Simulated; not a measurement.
We consider chalcopyrite CuGaS2, described by r²SCAN-D4 (plane waves, PAW).

Settings: plane-wave cutoff 560 eV, 10×10×10 k mesh, Fermi–Dirac smearing 0.01 eV, no spin polarisation, scalar-relativistic PAW data made under PBE.

On both sides of the equilibrium volume: at 17.984 Å³/atom the pressure is 1.89 GPa and the direct gap at Γ 1.435 eV; at 18.718 Å³/atom they are -1.68 GPa and 1.214 eV. The fitted bulk modulus is 89.0 GPa.

### Question
Work out the volume deformation potential of this gap and its pressure coefficient, in two ways.

### Answer
a_V = dE_g/d ln V = (1.214 − 1.435)/ln(18.718/17.984) = -5.52 eV. Since dP = −B d ln V, dE_g/dP = −a_V/B = 62 meV/GPa. Straight from the pressures: (1.435 − 1.214)/(1.89 − (-1.68)) = 62 meV/GPa. At this level and over this range the gap at Γ widens under pressure.

Spin–orbit coupling is not included.

Note: the bulk modulus comes from volumes at which shape and atoms were relaxed.

The program is an electronic-structure code.
